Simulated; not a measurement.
Saddle point of C3H8O, closed shell (C₃H₈O (CCCO) → C₃H₆ (C=CC) + H₂O; bonds formed: O1–H8; bonds broken: O1–C2, C5–H8), PBE0-D4/def2-TZVP structure:

O1  (-1.317, -1.312, -0.680)
C2  (-0.650, 0.421, -0.762)
H3  (-0.718, 0.579, -1.833)
H4  (-1.454, 0.867, -0.187)
C5  (0.587, 0.109, -0.158)
C6  (0.853, 0.455, 1.284)
H7  (1.448, 0.092, -0.822)
H8  (-0.133, -1.106, -0.310)
H9  (-1.386, -1.730, -1.549)
H10  (1.237, 1.474, 1.410)
H11  (1.589, -0.221, 1.725)
H12  (-0.058, 0.371, 1.882)
(Å)

Energies are electronic, without zero-point energy. Barriers and step energies count from the start structure reached by relaxing down the imaginary mode; all methods use the PBE0-D4 structures, on which another method's saddle can fall below an end. Program: an electronic-structure code. Basis: def2-TZVPP, with def2-QZVPP for the basis limit. Cores are frozen in the correlated methods. B3LYP uses VWN-RPA correlation. Extrapolation: Hartree–Fock as exp(−7.88 √X), correlation as X^−2.97.

```tsv
method	barrier (kcal/mol)	step energy (kcal/mol)
SPW92	60.15	15.84
PBE-D4	61.40	9.56
BLYP-D4	61.40	5.31
r2SCAN-D4	66.68	10.30
B97M-V	70.63	9.70
PBE0-D4	69.93	11.93
B3LYP-D4	?	7.65
r2SCAN0-D4	?	11.96
BHLYP-D4	77.76	10.17
CAM-B3LYP-D4	?	10.24
wB97X-V	73.72	12.66
wB97M-V	70.95	9.95
B2PLYP	69.64	7.94
PBE-QIDH	74.12	12.62
RPA on PBE	70.83	9.63
HF	90.05	8.59
MP2	70.81	9.01
CCSD	76.83	9.30
CCSD(T)	72.53	8.73
```

Fill in the withheld barriers. (An estimate is asked for; the value comes from the calculation.)

By the calculation: B3LYP-D4 68.41; CAM-B3LYP-D4 71.85; r2SCAN0-D4 72.70 kcal/mol. Each is the energy of the saddle less that of the start structure, by the same method.

For comparison, the barrier by CCSD(T) at an estimated basis limit (MP2 extrapolated from triple and quadruple zeta, plus CCSD(T) − MP2 in triple zeta) is 71.89 kcal/mol.

T1 diagnostic: at most 0.017.

For scale, one of the runs: CCSD(T)/def2-TZVPP, 236 basis functions, launched by `dft run in.yaml --threads 4 --pin off --events-out ev --progress --plain --max-ram 9574MiB`. Hardware: 4 CPU threads of an Arm Neoverse V1, shared host. Wall time 100 s; peak host memory 4.6 GiB.
